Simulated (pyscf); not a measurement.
Routes from H₃C–CH₃ + HO–ZnH

The steps listed break two or three bonds and form as many. Each was searched with GFN2-xTB (tblite) first. Structures and frequencies: ωB97X-D3(BJ)/def2-SVP in PySCF. Energies: ωB97M-D3(BJ)/def2-TZVP, kcal/mol, from the separated reactants, singlet surface.

| products | type | ΔE‡ | ΔE | ΔG‡ 298 K | ΔG‡ 900 K | ν‡ (cm⁻¹) |
|---|---|---|---|---|---|---|
| H₃C–CH₂–Zn–OH + H₂ | four-centre exchange (H–Zn, C–H broken, C–Zn, H–H formed) | 59.5 | +13.3 | 66.5 | 84.5 | 1646i |
| H₃C–CH₂–Zn–OH + H₂ | multi-bond step (C–H, C–H, H–Zn broken, C–H, C–Zn, H–H formed) | 95.4 | +13.3 | 100.9 | 119.7 | 1594i |

Plain bond fissions and candidates not yet searched are not listed, and one of them may be faster. Each barrier is that of the saddle found; lower ones may exist. Elements up to Kr have no core potential and no relativistic terms here.
